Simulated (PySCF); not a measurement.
Match the calculated data to a structure.

All candidates are C6H8.

* Dipole: 0.00 D [PBE0/pcSseg-1]
* 1H NMR: chemical shifts (computed TMS as zero) by class: 5.95 (4 H), 2.88 (4 H) ppm [GIAO PBE0/pcSseg-1]
* 13C NMR: chemical shifts (computed TMS as zero) by class: 131.3 (4 C), 30.5 (2 C) ppm [GIAO PBE0/pcSseg-1]
* Rotational structure: rotational constants A, B, C: 5.236, 4.956, 2.628 GHz [GFN2-xTB]

Electronic properties: PySCF, gas phase, density fitting. Levels stand in brackets. Isolated species at its GFN2-xTB geometry, gas phase. Each NMR value is the plain mean over a class of atoms that symmetry, rotation or inversion makes alike.

Problem. Which candidate is it?
A. `C1=CCC=CC1`
B. `C=CC#CCC`
C. `C=C/C=C/C=C`
D. `C#C/C=C\CC`

Solution. A. It is `C1=CCC=CC1`. Numbering: `[CH:1]1=[CH:2][CH2:3][CH:4]=[CH:5][CH2:6]1`. Its formula, C6H8, gives 3 degrees of unsaturation: 1 ring and 2 π bonds in the structure found. 6 carbons fall into 2 classes; from least to most shielded: alkene CH carbon [C1/C2/C4/C5] (131.3 ppm, 4 C), allylic carbon [C3/C6] (30.5 ppm, 2 C). Hydrogen classes from least to most shielded: 4 H on 4 alkene CH carbons, C1/C2/C4/C5 (5.95 ppm), 4 H on 2 allylic carbons, C3/C6 (2.88 ppm). The vanishing dipole is forced by symmetry. The optimised geometry has point group D2h and is an asymmetric top.

The others, at the same levels:
- `C=CC#CCC` fails: it has 6 carbon classes against 2; its computed 13C shifts are 134.0 (1 C), 125.8 (1 C), 103.6 (1 C), 86.5 (1 C), 17.1 (1 C), 16.5 (1 C) ppm, 1H shifts are 6.06 (1 H), 5.94 (1 H), 5.68 (1 H), 2.52 (2 H), 1.25 (3 H) ppm and rotational constant A is 12.043 GHz (against 5.236 GHz).
- `C#C/C=C\CC` fails: it has 6 carbon classes against 2; its computed 13C shifts are 158.5 (1 C), 113.8 (1 C), 92.5 (1 C), 84.7 (1 C), 29.6 (1 C), 15.9 (1 C) ppm, 1H shifts are 6.30 (1 H), 5.68 (1 H), 2.89 (1 H), 2.58 (2 H), 1.08 (3 H) ppm and rotational constant A is 7.606 GHz (against 5.236 GHz).
- `C=C/C=C/C=C` fails: it has 3 carbon classes against 2; its computed 13C shifts are 145.7 (2 C), 142.6 (2 C), 125.6 (2 C) ppm, 1H shifts are 6.65 (2 H), 6.44 (2 H), 5.57 (2 H), 5.47 (2 H) ppm and rotational constant A is 26.807 GHz (against 5.236 GHz).

Each candidate is one conformer, not necessarily the lowest. Dipoles, sizes and rotational constants follow the conformer. The torsions of the flexible species, by atom-mapped SMILES:
- `[CH:1]#[C:2]/[CH:3]=[CH:4]\[CH2:5][CH3:6]`: C3–C4–C5–C6 122°
- `[CH2:1]=[CH:2]/[CH:3]=[CH:4]/[CH:5]=[CH2:6]`: C1–C2–C3–C4 180°, C3–C4–C5–C6 180°

Time and hardware: 6 timed runs behind this (inputs of 14 atoms) took 12 to 30 s of wall time each (median 22 s), on one thread of various Intel Xeon processors (where recorded). Some hosts were shared with other jobs, which can slow a run.
